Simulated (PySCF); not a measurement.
C₄H₈S.
Bonds: C1–C2 (double), C2–S3, S3–C4, C4–C5. Hydrogens: H6, H7 on C1; H8 on C2; H9, H10 on C4; H11, H12, H13 on C5.

Computed with PySCF at wB97X-D/pcSseg-2, non-relativistic, on one gas-phase PBE0-D3(BJ)/def2-TZVP geometry that isn't relaxed in the solvent. The solvent is an IEF-PCM continuum (cavity from Bondi-type radii × 1.2). Specific hydrogen bonds and non-electrostatic terms are outside this model.

Gas phase at wB97X-D/pcSseg-2: HOMO -7.99 eV, LUMO 1.84 eV, dipole 1.30 D.

What does the continuum do to the energy, the frontier levels and the dipole at wB97X-D/pcSseg-2 in chloroform?

```
   solvent      ε  E(solvent) − E(gas) (kJ/mol)  polarisation term (kJ/mol)  distortion of the solute (kJ/mol)  HOMO (eV)  LUMO (eV)  dipole (D)
chloroform  4.711                         -9.95                      -10.93                               0.98      -8.03       1.86        1.67
```

The polarisation term is half the interaction of the solute with the surface charges that it induces; the rest is the cost of distorting the solute's density. The sum is the electrostatic part of solvation alone.

Which radius a makes the point-dipole formula ΔE = −[(ε − 1)/(2ε + 1)]·μ²/a³ give the value in chloroform, with the gas-phase dipole?

μ = 0.510 au and |ΔE| = 0.00379 Eh give a = 1.54 Å; the farthest nucleus lies 3.01 Å from the centroid of the nuclei, so such a sphere wouldn't even hold the nuclei. The formula assumes a rigid point dipole at the centre of a sphere.

Conformer computed: `[CH2:1]=[CH:2][S:3][CH2:4][CH3:5]`: C1–C2–S3–C4 -3°, C2–S3–C4–C5 -77°.

Note: wB97X-D ran without an empirical dispersion term, which enters the total energy and its gradient alone.

Time and hardware: of two timed runs behind this (wB97X-D/pcSseg-2 NMR shielding; inputs of 13 atoms), the shorter needed 34 s of wall time and the longer 35 s, on one thread of Intel Xeon 6975P-C. The hosts were shared with other jobs.
